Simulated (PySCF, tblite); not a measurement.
# C4H10O: protonation, NMR shifts, part 2 of 2

tblite 0.8.0 and PySCF 2.14.0. Atoms count from 0.

## Step 10: Harmonic vibrations (C₄H₁₁O+): PBE0-D3(BJ)/def2-SVP

The job: settings as JSON, then the geometry in Å.

```
{"job": {"xc": "PBE0", "basis": "def2-SVP", "d3": "d3bj", "grid": 2, "kind": "hessian"}, "charge": 1, "multiplicity": 1}
C     -0.187803    -1.298419    -0.679522
C     -0.017453    -0.021257     0.099984
C     -0.549377     1.209852    -0.582601
C      1.333643     0.152280     0.738949
O     -0.991081    -0.157682     1.374753
H      0.471445    -1.250917    -1.559625
H      0.112063    -2.184837    -0.100655
H     -1.215058    -1.426796    -1.052195
H     -0.488077     2.094177     0.066115
H      0.071432     1.397928    -1.471310
H     -1.582989     1.076570    -0.937109
H      2.072308     0.284436    -0.065724
H      1.640870    -0.735781     1.312369
H      1.369784     1.042519     1.381374
H     -1.932222    -0.239191     1.132267
H     -0.755250    -0.898879     1.963134
```

The log of the run:

```text
coarse grid: 12256 points
cycle   1  E = -233.4708853140  dE =  5.358e-01  |g| = 4.789e-01  |ddm| = 3.594e+00
cycle   2  E = -233.4707584339  dE =  1.269e-04  |g| = 4.984e-01  |ddm| = 8.963e-01
cycle   3  E = -233.5220223769  dE = -5.126e-02  |g| = 6.811e-02  |ddm| = 3.983e-01
cycle   4  E = -233.5228021238  dE = -7.797e-04  |g| = 2.887e-02  |ddm| = 7.492e-02
cycle   5  E = -233.5229813006  dE = -1.792e-04  |g| = 3.872e-03  |ddm| = 2.348e-02
cycle   6  E = -233.5229840648  dE = -2.764e-06  |g| = 1.140e-03  |ddm| = 4.341e-03
final grid: 115136 points
cycle   7  E = -233.5615013224  dE = -3.660e-05  |g| = 8.295e-03  |ddm| = 3.196e-02
cycle   8  E = -233.5614930732  dE =  8.249e-06  |g| = 1.055e-02  |ddm| = 1.530e-02
cycle   9  E = -233.5615178621  dE = -2.479e-05  |g| = 1.052e-03  |ddm| = 8.091e-03
cycle  10  E = -233.5615180838  dE = -2.217e-07  |g| = 1.517e-04  |ddm| = 8.275e-04
cycle  11  E = -233.5615180882  dE = -4.372e-09  |g| = 3.212e-05  |ddm| = 1.569e-04
cycle  12  E = -233.5615180884  dE = -2.033e-10  |g| = 1.468e-05  |ddm| = 4.631e-05
cycle  13  E = -233.5615180884  dE = -5.002e-11  |g| = 1.451e-06  |ddm| = 1.482e-05
converged SCF energy = -233.5615180884

mode    cm-1
  1     189.3
  2     217.0
  3     269.4
  4     277.8
  5     323.4
  6     325.7
  7     409.2
  8     427.4
  9     429.8
 10     505.8
 11     690.4
 12     813.4
 13     885.9
 14     918.4
 15     936.9
 16     965.6
 17    1042.6
 18    1058.0
 19    1135.5
 20    1304.0
 21    1323.3
 22    1397.3
 23    1401.8
 24    1412.7
 25    1433.4
 26    1444.4
 27    1448.2
 28    1470.7
 29    1477.0
 30    1488.0
 31    1620.8
 32    3065.2
 33    3069.1
 34    3073.0
 35    3166.3
 36    3167.0
 37    3172.2
 38    3172.6
 39    3188.0
 40    3191.4
 41    3699.3
 42    3796.9
ZPE 387.613  H(298)-E 409.180  G(298)-E 310.230 kJ/mol  S 331.88 J/(mol K)
```

Run time: 5.3 min. Hardware: 1 thread of Arm Neoverse V1, shared host; peak memory 1.8 GiB.

Zero-point energy 387.61 kJ/mol (xTB gave 375.78).

## Step 11: Single point (C₄H₁₁O+): wB97X-D3(BJ)/def2-TZVP

Geometry: PBE0-D3(BJ)/def2-SVP.

The job, as its differences from that of step 10:

```diff
@@ -1,2 +1,2 @@
-{"job": {"xc": "PBE0", "basis": "def2-SVP", "d3": "d3bj", "grid": 2, "kind": "hessian"}, "charge": 1, "multiplicity": 1}
+{"job": {"kind": "sp", "xc": "wB97X", "basis": "def2-TZVP", "d3": "d3bj", "grid": 2}, "charge": 1, "multiplicity": 1}
 C     -0.187803    -1.298419    -0.679522
```

The log of the run:

```text
coarse grid: 12256 points
cycle   1  E = -234.1593376140  dE =  8.031e-01  |g| = 4.658e-01  |ddm| = 2.524e+00
cycle   2  E = -234.1928877370  dE = -3.355e-02  |g| = 3.291e-01  |ddm| = 7.138e-01
cycle   3  E = -234.2124682982  dE = -1.958e-02  |g| = 6.338e-02  |ddm| = 1.902e-01
cycle   4  E = -234.2132114457  dE = -7.431e-04  |g| = 2.360e-02  |ddm| = 6.212e-02
cycle   5  E = -234.2133112749  dE = -9.983e-05  |g| = 5.793e-03  |ddm| = 2.156e-02
cycle   6  E = -234.2133188203  dE = -7.545e-06  |g| = 1.129e-03  |ddm| = 7.518e-03
final grid: 115136 points
cycle   7  E = -234.2006876755  dE = -6.187e-05  |g| = 3.655e-03  |ddm| = 4.360e-02
cycle   8  E = -234.2006889363  dE = -1.261e-06  |g| = 2.921e-03  |ddm| = 5.693e-03
cycle   9  E = -234.2006903966  dE = -1.460e-06  |g| = 5.087e-04  |ddm| = 1.881e-03
cycle  10  E = -234.2006904398  dE = -4.328e-08  |g| = 1.979e-04  |ddm| = 7.191e-04
cycle  11  E = -234.2006904482  dE = -8.362e-09  |g| = 2.054e-05  |ddm| = 1.955e-04
converged SCF energy = -234.2006904482
```

Run time: 12 s. Hardware: 1 thread of Arm Neoverse V1, shared host; peak memory 0.76 GiB.

## Step 12: Protonation: wB97X-D3(BJ)/def2-TZVP

This step combines the energies above: geometries from PBE0-D3(BJ)/def2-SVP, zero-point and thermal terms from PBE0-D3(BJ)/def2-SVP.

The job: settings as JSON, then the geometry in Å.

```
{"job": {"kind": "pa", "geom": {"xc": "PBE0", "basis": "def2-SVP", "d3": "d3bj", "grid": 1}, "hess": 1, "level": {"xc": "wB97X", "basis": "def2-TZVP", "d3": "d3bj"}}, "charge": 0, "multiplicity": 1}
C     -0.283849    -1.264578    -0.637023
C     -0.105356    -0.012375     0.219427
C     -0.479657     1.239368    -0.572353
C      1.322658     0.085094     0.735382
O     -0.917780    -0.106676     1.379030
H      0.369052    -1.247902    -1.523152
H     -0.050345    -2.162671    -0.046039
H     -1.324891    -1.349056    -0.991500
H     -0.381305     2.132601     0.062307
H      0.160823     1.366452    -1.458654
H     -1.524111     1.180905    -0.922059
H      2.040152     0.157741    -0.094924
H      1.567192    -0.802512     1.337391
H      1.432955     0.972189     1.376445
H     -1.833823    -0.170037     1.087999
```

Output (the driver's rows laid out field by field):

```text
protonation site by site, wB97X-D3(BJ)/def2-TZVP // PBE0-D3(BJ)/def2-SVP

row 1
  formula                 C4H11O
  charge                  1
  multiplicity            1
  smiles                  CC(C)(C)[OH2+]
  kept                    yes
  pieces                  1
  point_group             Cs
  atom                    4
  element                 O
  electronic              849.45
  enthalpy                823.33
  free_energy             793.96
  share_gas               1.0
```

Run time: 11 min. Hardware: 1 thread of Arm Neoverse V1, shared host; peak memory 0.76 GiB.

Energy given off on adding a proton (kJ/mol, gas phase, 298 K for the thermal columns):

| site | product | electronic | enthalpy | free energy |
| --- | --- | --- | --- | --- |
| O4 | CC(C)(C)[OH2+] | 849.5 | 823.3 | 794.0 |

## Step 13: NMR shifts: GIAO PBE0/pcSseg-1

The job, as its differences from that of step 12:

```diff
@@ -1,2 +1,2 @@
-{"job": {"kind": "pa", "geom": {"xc": "PBE0", "basis": "def2-SVP", "d3": "d3bj", "grid": 1}, "hess": 1, "level": {"xc": "wB97X", "basis": "def2-TZVP", "d3": "d3bj"}}, "charge": 0, "multiplicity": 1}
+{"job": {"kind": "nmr", "xc": "PBE0", "basis": "pcSseg-1", "pop": false}, "charge": 0, "multiplicity": 1}
 C     -0.283849    -1.264578    -0.637023
```

Level: GIAO PBE0/pcSseg-1 NMR shielding, non-relativistic, gas phase.

The log of the run:

```text
coarse grid: 11632 points
cycle   1  E = -233.2335743592  dE =  3.356e-01  |g| = 6.825e-01  |ddm| = 3.075e+00
cycle   2  E = -233.1705683471  dE =  6.301e-02  |g| = 9.119e-01  |ddm| = 1.327e+00
cycle   3  E = -233.3273396042  dE = -1.568e-01  |g| = 8.715e-02  |ddm| = 8.434e-01
cycle   4  E = -233.3287353202  dE = -1.396e-03  |g| = 2.826e-02  |ddm| = 7.934e-02
cycle   5  E = -233.3289164993  dE = -1.812e-04  |g| = 3.871e-03  |ddm| = 2.557e-02
cycle   6  E = -233.3289190624  dE = -2.563e-06  |g| = 1.644e-03  |ddm| = 4.552e-03
final grid: 109760 points
cycle   7  E = -233.3703400691  dE = -3.280e-05  |g| = 1.116e-02  |ddm| = 2.820e-02
cycle   8  E = -233.3703175169  dE =  2.255e-05  |g| = 1.543e-02  |ddm| = 2.032e-02
cycle   9  E = -233.3703676482  dE = -5.013e-05  |g| = 1.111e-03  |ddm| = 1.162e-02
cycle  10  E = -233.3703678870  dE = -2.388e-07  |g| = 2.086e-04  |ddm| = 1.013e-03
cycle  11  E = -233.3703678952  dE = -8.227e-09  |g| = 5.231e-05  |ddm| = 2.235e-04
cycle  12  E = -233.3703678958  dE = -5.446e-10  |g| = 1.816e-05  |ddm| = 5.774e-05
converged SCF energy = -233.3703678958

GIAO shielding tensors (ppm)
atom      isotropic    diamagn.    paramagn.     s11        s22        s33       span
  0 C      150.577     248.546     -97.969    132.577    134.921    184.233     51.656
  1 C      117.587     240.988    -123.401     97.442    102.626    152.694     55.252
  2 C      150.618     248.535     -97.917    132.639    134.984    184.230     51.591
  3 C      154.233     247.518     -93.285    139.042    139.199    184.458     45.416
  4 O      236.798     390.460    -153.662    202.587    229.790    278.015     75.428
  5 H       30.109      30.641      -0.532     26.741     27.729     35.857      9.115
  6 H       29.865      30.245      -0.380     26.501     27.900     35.194      8.693
  7 H       30.353      30.994      -0.641     27.228     28.354     35.477      8.249
  8 H       29.867      30.236      -0.370     26.489     27.904     35.206      8.717
  9 H       30.104      30.634      -0.530     26.740     27.724     35.847      9.106
 10 H       30.356      30.989      -0.633     27.229     28.355     35.483      8.254
 11 H       30.417      30.343       0.073     27.040     28.257     35.952      8.911
 12 H       29.918      29.896       0.022     26.442     27.825     35.486      9.044
 13 H       29.922      29.897       0.025     26.435     27.835     35.496      9.061
 14 H       31.574      33.711      -2.137     23.709     28.703     42.311     18.602
```

Wall time 10 s (1 thread of Arm Neoverse V1, shared host); peak memory 0.66 GiB.

The references, computed at this level on geometries of the same kind, shield at (ppm): ¹H TMS 31.27, ¹³C TMS 184.4, ¹⁷O H2O 334.6. Their shielding less the atom's gives the shift. The references are single molecules in the gas phase, so shifts against H2O, NH3, PH3, H3PO4 or CFCl3 are not on the usual liquid scales and can be off by tens of ppm. Atoms listed in one row are averaged.

```
                        atoms                               environment  σ (ppm)  δ (ppm)  δ scaled to CDCl3
                           C1  fully substituted sp3 carbon bonded to O    117.6     66.8               64.4
                   C0, C2, C3                             methyl carbon    151.8     32.6               31.1
H5, H6, H7, H8, H9 and 4 more               hydrogen on a methyl carbon    30.10     1.17               1.32
                          H14             hydrogen on an alcohol oxygen    31.57    -0.31                  –
                           O4                            alcohol oxygen    236.8     97.8                  –
```

The scaled column applies a straight-line fit of computed shieldings to shifts measured in CDCl3 (root-mean-square error 0.21 ppm for H, 2.0 ppm for C).

## Step 14: NMR shifts (C₄H₁₁O+): GIAO PBE0/pcSseg-1

The job: settings as JSON, then the geometry in Å.

```
{"job": {"kind": "nmr", "xc": "PBE0", "basis": "pcSseg-1", "pop": false}, "charge": 1, "multiplicity": 1}
C     -0.187803    -1.298419    -0.679522
C     -0.017453    -0.021257     0.099984
C     -0.549377     1.209852    -0.582601
C      1.333643     0.152280     0.738949
O     -0.991081    -0.157682     1.374753
H      0.471445    -1.250917    -1.559625
H      0.112063    -2.184837    -0.100655
H     -1.215058    -1.426796    -1.052195
H     -0.488077     2.094177     0.066115
H      0.071432     1.397928    -1.471310
H     -1.582989     1.076570    -0.937109
H      2.072308     0.284436    -0.065724
H      1.640870    -0.735781     1.312369
H      1.369784     1.042519     1.381374
H     -1.932222    -0.239191     1.132267
H     -0.755250    -0.898879     1.963134
```

Level: GIAO PBE0/pcSseg-1 NMR shielding, non-relativistic, gas phase.

The log of the run:

```text
coarse grid: 12256 points
cycle   1  E = -233.5950196946  dE =  5.722e-01  |g| = 5.020e-01  |ddm| = 3.135e+00
cycle   2  E = -233.5938103523  dE =  1.209e-03  |g| = 5.289e-01  |ddm| = 7.964e-01
cycle   3  E = -233.6484778854  dE = -5.467e-02  |g| = 7.134e-02  |ddm| = 3.327e-01
cycle   4  E = -233.6492712713  dE = -7.934e-04  |g| = 3.134e-02  |ddm| = 6.600e-02
cycle   5  E = -233.6494680456  dE = -1.968e-04  |g| = 3.892e-03  |ddm| = 2.000e-02
cycle   6  E = -233.6494707074  dE = -2.662e-06  |g| = 1.236e-03  |ddm| = 3.676e-03
final grid: 115136 points
cycle   7  E = -233.6888233126  dE = -4.254e-05  |g| = 8.847e-03  |ddm| = 3.752e-02
cycle   8  E = -233.6888132668  dE =  1.005e-05  |g| = 1.152e-02  |ddm| = 1.317e-02
cycle   9  E = -233.6888409777  dE = -2.771e-05  |g| = 1.161e-03  |ddm| = 7.090e-03
cycle  10  E = -233.6888412290  dE = -2.513e-07  |g| = 1.764e-04  |ddm| = 7.132e-04
cycle  11  E = -233.6888412347  dE = -5.675e-09  |g| = 3.959e-05  |ddm| = 1.714e-04
cycle  12  E = -233.6888412350  dE = -2.905e-10  |g| = 1.760e-05  |ddm| = 4.945e-05
converged SCF energy = -233.6888412350

GIAO shielding tensors (ppm)
atom      isotropic    diamagn.    paramagn.     s11        s22        s33       span
  0 C      153.186     249.150     -95.964    134.887    141.558    183.112     48.226
  1 C       48.514     252.659    -204.144     -6.511     -4.388    156.442    162.953
  2 C      155.729     248.355     -92.626    139.888    143.639    183.661     43.773
  3 C      155.822     248.181     -92.359    139.921    143.808    183.736     43.816
  4 O      219.747     392.980    -173.233    167.026    211.637    280.577    113.551
  5 H       28.962      29.333      -0.371     25.499     26.182     35.204      9.704
  6 H       29.155      30.087      -0.932     25.597     27.303     34.564      8.967
  7 H       29.145      30.113      -0.967     25.566     27.320     34.551      8.985
  8 H       28.840      29.194      -0.354     24.982     26.927     34.612      9.630
  9 H       29.039      29.167      -0.128     25.528     26.367     35.222      9.694
 10 H       29.285      29.987      -0.701     25.607     27.429     34.820      9.214
 11 H       29.040      29.028       0.011     25.520     26.373     35.226      9.707
 12 H       29.273      29.838      -0.565     25.581     27.430     34.808      9.227
 13 H       28.847      29.087      -0.240     24.999     26.916     34.625      9.626
 14 H       26.737      30.311      -3.575     19.854     22.623     37.733     17.880
 15 H       26.736      30.271      -3.535     19.846     22.607     37.755     17.909
```

Wall time 12 s (1 thread of Arm Neoverse V1, shared host); peak memory 0.72 GiB.

Shifts follow as δ = σ(reference) − σ, with reference shieldings (ppm) from runs at the same level and on the same kind of geometry: ¹H TMS 31.27, ¹³C TMS 184.4, ¹⁷O H2O 334.6. The references are single molecules in the gas phase, so shifts against H2O, NH3, PH3, H3PO4 or CFCl3 are not on the usual liquid scales and can be off by tens of ppm. Atoms listed in one row are averaged.

```
                        atoms                               environment  σ (ppm)  δ (ppm)
                           C1  fully substituted sp3 carbon bonded to O     48.5    135.9
                   C0, C2, C3                             methyl carbon    154.9     29.5
                     H14, H15         hydrogen on an oxygen bonded to C    26.74     4.53
H5, H6, H7, H8, H9 and 4 more               hydrogen on a methyl carbon    29.07     2.20
                           O4                   oxygen bonded to C, 2 H    219.7    114.8
```

## Step 15: Spectra of the species

The job: settings as JSON, then the geometry in Å.

```
{"job": {"kind": "pa", "geom": {"xc": "PBE0", "basis": "def2-SVP", "d3": "d3bj", "grid": 1}, "hess": 1, "level": {"xc": "wB97X", "basis": "def2-TZVP", "d3": "d3bj"}, "spectra": true}, "charge": 0, "multiplicity": 1}
C     -0.283849    -1.264578    -0.637023
C     -0.105356    -0.012375     0.219427
C     -0.479657     1.239368    -0.572353
C      1.322658     0.085094     0.735382
O     -0.917780    -0.106676     1.379030
H      0.369052    -1.247902    -1.523152
H     -0.050345    -2.162671    -0.046039
H     -1.324891    -1.349056    -0.991500
H     -0.381305     2.132601     0.062307
H      0.160823     1.366452    -1.458654
H     -1.524111     1.180905    -0.922059
H      2.040152     0.157741    -0.094924
H      1.567192    -0.802512     1.337391
H      1.432955     0.972189     1.376445
H     -1.833823    -0.170037     1.087999
```

The log of the run:

```text
nmr CC(C)(C)O +0: GIAO PBE0/pcSseg-1 NMR shielding, non-relativistic, gas phase
nmr CC(C)(C)[OH2+] +1: GIAO PBE0/pcSseg-1 NMR shielding, non-relativistic, gas phase
```

Wall time 22 s (1 thread of Arm Neoverse V1, shared host); peak memory 0.72 GiB.

This step only lists the spectra that were run on the species above.

## Step 16: Results

What follows sums up all 2 parts.

| quantity | value |
| --- | --- |
| strongest single infrared mode (GFN2-xTB) | 295 cm⁻¹, 117 km/mol |
| zero-point energy (GFN2-xTB) | 83.6 kcal/mol |
| point group | Cs |
| rotational constants (main isotopes) | 4.74, 4.72, 4.53 GHz |
| proton affinity (−ΔH), O4 (wB97X-D3(BJ)/def2-TZVP) | 823.3 kJ/mol |
| ¹³C shifts against TMS (PBE0/pcSseg-1, means over atoms taken as alike) | 66.8, 32.6 ppm |
| ¹H shifts against TMS (PBE0/pcSseg-1, means over atoms taken as alike) | 1.17, -0.31 ppm |
| ¹⁷O shifts against H2O (PBE0/pcSseg-1) | 97.8 ppm |

In words: All 39 modes are real, so the xTB geometry is a minimum. The strongest single mode, at 295 cm⁻¹, moves mainly H14. Unscaled tight-binding wavenumbers are off by several per cent, some by more. Its intensities can rank the bands wrongly. The optimisation took 2 steps and gained 0.036 eV; among the close pairs (by a distance rule), C2–H9 changed most, from 1.086 to 1.101 Å (PBE0/def2-SVP). The proton affinity (−ΔH) at O4 is 823.3 kJ/mol at wB97X-D3(BJ)/def2-TZVP; zero-point and thermal terms move it by -26.2 kJ/mol from the electronic value. The most deshielded carbon is C1 (fully substituted sp3 carbon bonded to O), at 66.8 ppm: pulled downfield by the heteroatom. At PBE0/pcSseg-1: Shielding is most anisotropic at O4 (span 75 ppm, paramagnetic term -154 ppm).
